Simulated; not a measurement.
Molecular dynamics of C2HFS

Input:

```yaml
crystal:
  periodic: [false, false, false]
  atoms:
    - { symbol: F, position_ang: [1.445906, -1.661434, 1.179173] }
    - { symbol: C, position_ang: [0.872101, -1.010783, 0.168544] }
    - { symbol: C, position_ang: [-0.026136, -0.354338, -0.366632] }
    - { symbol: S, position_ang: [-0.995416, 0.815153, -1.256369] }
    - { symbol: H, position_ang: [-0.643452, 1.867291, -0.368867] }
basis:
  gaussian: { orbitals: STO-3G }
hamiltonian:
  xc: revpbe
md:
  timestep: 0.5
  n_steps: 150
  ensemble: nvt_nose_hoover
  temperature: 300.0
  initial_velocities: maxwell_boltzmann
  seed: 941549
scf:
  lower_state_search: "off"
```

Command:

```bash
$ dft run input.yaml --threads 1 --pin off --max-ram 2048MiB --backend cpu --events-out ev --progress --plain --runs-dir out
```

It goes on from the last frame of an earlier run, with new velocities.

Output, in part (one step line in 3, the closing report, with atoms numbered from 0):

```
md step     0: t =     0.00 fs  T =   300.0 K  F+E_penalty+E_count = -15451.31899501 eV  E_kin = 0.116334 eV  conserved = -15451.20266101 eV  (14 SCF iters)
md step     3: t =     1.50 fs  T =   253.5 K  F+E_penalty+E_count = -15451.30084995 eV  E_kin = 0.098315 eV  conserved = -15451.20253672 eV  (21 SCF iters)
md step     6: t =     3.00 fs  T =   276.9 K  F+E_penalty+E_count = -15451.31010965 eV  E_kin = 0.107357 eV  conserved = -15451.20276166 eV  (20 SCF iters)
md step     9: t =     4.50 fs  T =   300.8 K  F+E_penalty+E_count = -15451.31956948 eV  E_kin = 0.116654 eV  conserved = -15451.20293728 eV  (21 SCF iters)
md step    12: t =     6.00 fs  T =   278.0 K  F+E_penalty+E_count = -15451.31046430 eV  E_kin = 0.107821 eV  conserved = -15451.20267806 eV  (21 SCF iters)
md step    15: t =     7.50 fs  T =   281.9 K  F+E_penalty+E_count = -15451.31189042 eV  E_kin = 0.109317 eV  conserved = -15451.20262364 eV  (21 SCF iters)
md step    18: t =     9.00 fs  T =   325.5 K  F+E_penalty+E_count = -15451.32912294 eV  E_kin = 0.126239 eV  conserved = -15451.20295390 eV  (21 SCF iters)
md step    21: t =    10.50 fs  T =   314.2 K  F+E_penalty+E_count = -15451.32466114 eV  E_kin = 0.121822 eV  conserved = -15451.20292655 eV  (21 SCF iters)
md step    24: t =    12.00 fs  T =   248.9 K  F+E_penalty+E_count = -15451.29909394 eV  E_kin = 0.096530 eV  conserved = -15451.20266432 eV  (20 SCF iters)
md step    27: t =    13.50 fs  T =   210.7 K  F+E_penalty+E_count = -15451.28417327 eV  E_kin = 0.081688 eV  conserved = -15451.20260293 eV  (20 SCF iters)
md step    30: t =    15.00 fs  T =   220.1 K  F+E_penalty+E_count = -15451.28802309 eV  E_kin = 0.085366 eV  conserved = -15451.20280111 eV  (20 SCF iters)
md step    33: t =    16.50 fs  T =   216.3 K  F+E_penalty+E_count = -15451.28659562 eV  E_kin = 0.083867 eV  conserved = -15451.20291139 eV  (20 SCF iters)
md step    36: t =    18.00 fs  T =   173.3 K  F+E_penalty+E_count = -15451.26958783 eV  E_kin = 0.067195 eV  conserved = -15451.20261858 eV  (20 SCF iters)
md step    39: t =    19.50 fs  T =   179.5 K  F+E_penalty+E_count = -15451.27184015 eV  E_kin = 0.069588 eV  conserved = -15451.20252830 eV  (14 SCF iters)
md step    42: t =    21.00 fs  T =   256.9 K  F+E_penalty+E_count = -15451.30219920 eV  E_kin = 0.099630 eV  conserved = -15451.20292443 eV  (20 SCF iters)
md step    45: t =    22.50 fs  T =   289.4 K  F+E_penalty+E_count = -15451.31473843 eV  E_kin = 0.112208 eV  conserved = -15451.20299531 eV  (20 SCF iters)
md step    48: t =    24.00 fs  T =   247.2 K  F+E_penalty+E_count = -15451.29798368 eV  E_kin = 0.095841 eV  conserved = -15451.20271657 eV  (21 SCF iters)
md step    51: t =    25.50 fs  T =   215.2 K  F+E_penalty+E_count = -15451.28536624 eV  E_kin = 0.083459 eV  conserved = -15451.20258076 eV  (21 SCF iters)
md step    54: t =    27.00 fs  T =   238.3 K  F+E_penalty+E_count = -15451.29440834 eV  E_kin = 0.092426 eV  conserved = -15451.20276335 eV  (21 SCF iters)
md step    57: t =    28.50 fs  T =   260.3 K  F+E_penalty+E_count = -15451.30296372 eV  E_kin = 0.100931 eV  conserved = -15451.20294615 eV  (21 SCF iters)
md step    60: t =    30.00 fs  T =   233.7 K  F+E_penalty+E_count = -15451.29226466 eV  E_kin = 0.090638 eV  conserved = -15451.20267627 eV  (21 SCF iters)
md step    63: t =    31.50 fs  T =   242.6 K  F+E_penalty+E_count = -15451.29537315 eV  E_kin = 0.094072 eV  conserved = -15451.20248681 eV  (21 SCF iters)
md step    66: t =    33.00 fs  T =   338.9 K  F+E_penalty+E_count = -15451.33290480 eV  E_kin = 0.131420 eV  conserved = -15451.20284927 eV  (21 SCF iters)
md step    69: t =    34.50 fs  T =   418.2 K  F+E_penalty+E_count = -15451.36353766 eV  E_kin = 0.162157 eV  conserved = -15451.20297531 eV  (21 SCF iters)
md step    72: t =    36.00 fs  T =   431.7 K  F+E_penalty+E_count = -15451.36833101 eV  E_kin = 0.167393 eV  conserved = -15451.20276383 eV  (21 SCF iters)
md step    75: t =    37.50 fs  T =   439.5 K  F+E_penalty+E_count = -15451.37106565 eV  E_kin = 0.170435 eV  conserved = -15451.20265926 eV  (21 SCF iters)
md step    78: t =    39.00 fs  T =   475.4 K  F+E_penalty+E_count = -15451.38496646 eV  E_kin = 0.184367 eV  conserved = -15451.20280355 eV  (21 SCF iters)
md step    81: t =    40.50 fs  T =   495.0 K  F+E_penalty+E_count = -15451.39253618 eV  E_kin = 0.191946 eV  conserved = -15451.20293439 eV  (21 SCF iters)
md step    84: t =    42.00 fs  T =   465.7 K  F+E_penalty+E_count = -15451.38087451 eV  E_kin = 0.180607 eV  conserved = -15451.20269758 eV  (21 SCF iters)
md step    87: t =    43.50 fs  T =   461.3 K  F+E_penalty+E_count = -15451.37897550 eV  E_kin = 0.178887 eV  conserved = -15451.20255537 eV  (21 SCF iters)
md step    90: t =    45.00 fs  T =   519.6 K  F+E_penalty+E_count = -15451.40192447 eV  E_kin = 0.201507 eV  conserved = -15451.20287625 eV  (21 SCF iters)
md step    93: t =    46.50 fs  T =   549.9 K  F+E_penalty+E_count = -15451.41377017 eV  E_kin = 0.213232 eV  conserved = -15451.20291864 eV  (21 SCF iters)
md step    96: t =    48.00 fs  T =   532.6 K  F+E_penalty+E_count = -15451.40695096 eV  E_kin = 0.206513 eV  conserved = -15451.20266351 eV  (21 SCF iters)
md step    99: t =    49.50 fs  T =   541.5 K  F+E_penalty+E_count = -15451.41060060 eV  E_kin = 0.209964 eV  conserved = -15451.20263392 eV  (21 SCF iters)
md step   102: t =    51.00 fs  T =   585.4 K  F+E_penalty+E_count = -15451.42824266 eV  E_kin = 0.227022 eV  conserved = -15451.20289458 eV  (21 SCF iters)
md step   105: t =    52.50 fs  T =   583.4 K  F+E_penalty+E_count = -15451.42803513 eV  E_kin = 0.226249 eV  conserved = -15451.20302176 eV  (21 SCF iters)
md step   108: t =    54.00 fs  T =   505.7 K  F+E_penalty+E_count = -15451.39801592 eV  E_kin = 0.196085 eV  conserved = -15451.20266911 eV  (21 SCF iters)
md step   111: t =    55.50 fs  T =   462.1 K  F+E_penalty+E_count = -15451.38144228 eV  E_kin = 0.179187 eV  conserved = -15451.20249872 eV  (21 SCF iters)
md step   114: t =    57.00 fs  T =   500.0 K  F+E_penalty+E_count = -15451.39710804 eV  E_kin = 0.193900 eV  conserved = -15451.20290125 eV  (21 SCF iters)
md step   117: t =    58.50 fs  T =   503.9 K  F+E_penalty+E_count = -15451.39934213 eV  E_kin = 0.195417 eV  conserved = -15451.20296969 eV  (20 SCF iters)
md step   120: t =    60.00 fs  T =   447.1 K  F+E_penalty+E_count = -15451.37762497 eV  E_kin = 0.173371 eV  conserved = -15451.20263077 eV  (21 SCF iters)
md step   123: t =    61.50 fs  T =   430.6 K  F+E_penalty+E_count = -15451.37178359 eV  E_kin = 0.166979 eV  conserved = -15451.20253040 eV  (21 SCF iters)
md step   126: t =    63.00 fs  T =   485.1 K  F+E_penalty+E_count = -15451.39397235 eV  E_kin = 0.188118 eV  conserved = -15451.20285119 eV  (20 SCF iters)
md step   129: t =    64.50 fs  T =   511.5 K  F+E_penalty+E_count = -15451.40526259 eV  E_kin = 0.198331 eV  conserved = -15451.20305761 eV  (20 SCF iters)
md step   132: t =    66.00 fs  T =   454.1 K  F+E_penalty+E_count = -15451.38359177 eV  E_kin = 0.176101 eV  conserved = -15451.20271163 eV  (20 SCF iters)
md step   135: t =    67.50 fs  T =   416.9 K  F+E_penalty+E_count = -15451.36983731 eV  E_kin = 0.161662 eV  conserved = -15451.20254943 eV  (20 SCF iters)
md step   138: t =    69.00 fs  T =   448.5 K  F+E_penalty+E_count = -15451.38332058 eV  E_kin = 0.173931 eV  conserved = -15451.20287339 eV  (20 SCF iters)
md step   141: t =    70.50 fs  T =   457.7 K  F+E_penalty+E_count = -15451.38791531 eV  E_kin = 0.177490 eV  conserved = -15451.20291277 eV  (21 SCF iters)
md step   144: t =    72.00 fs  T =   425.3 K  F+E_penalty+E_count = -15451.37613443 eV  E_kin = 0.164919 eV  conserved = -15451.20268871 eV  (21 SCF iters)
md step   147: t =    73.50 fs  T =   419.1 K  F+E_penalty+E_count = -15451.37464481 eV  E_kin = 0.162500 eV  conserved = -15451.20261760 eV  (21 SCF iters)
md step   150: t =    75.00 fs  T =   460.9 K  F+E_penalty+E_count = -15451.39215109 eV  E_kin = 0.178710 eV  conserved = -15451.20281936 eV  (20 SCF iters)
Total energy: -15451.39216662 eV, -567.8281887937 hartree
Atom 0 at     1.534378    -1.781182     1.022322 Å, force    -1.135534     0.899100    -0.574115 eV/Å
Atom 1 at     0.609849    -0.955485     0.433364 Å, force     1.454463    -1.166242     0.987236 eV/Å
Atom 2 at     0.083466    -0.035139    -0.191923 Å, force    -0.320364     0.298873    -0.570818 eV/Å
Atom 3 at    -0.987927     0.739772    -1.311121 Å, force     0.056098     0.556248     0.199208 eV/Å
Atom 4 at    -0.730183     2.059390    -0.908478 Å, force    -0.054663    -0.587979    -0.041511 eV/Å
Dipole moment:    -0.024122     0.165293    -0.032358 e Å
```

All steps were run. The conserved energy stayed within 0.079 meV per atom of its start (net change -0.032 meV per atom), so the integration is sound. The mean temperature of the second half is 62 % above the set value. A run of 0.075 ps of so small a system gives no equilibrium averages. Limits of this set-up: minimal basis.

The same pairs are bonded in the first frame and the last. Pairs count as bonded within 1.25 times the sum of covalent radii (0.12 Å more for H–H).

Last frame:

```xyz
5
Properties=species:S:1:pos:R:3
F 1.534 -1.781 1.022
C 0.610 -0.956 0.433
C 0.084 -0.035 -0.192
S -0.988 0.740 -1.311
H -0.730 2.059 -0.908
```

Time of the run: 83 s on 1 thread of Arm Neoverse V1, on a shared host, peak memory 0.071 GiB.
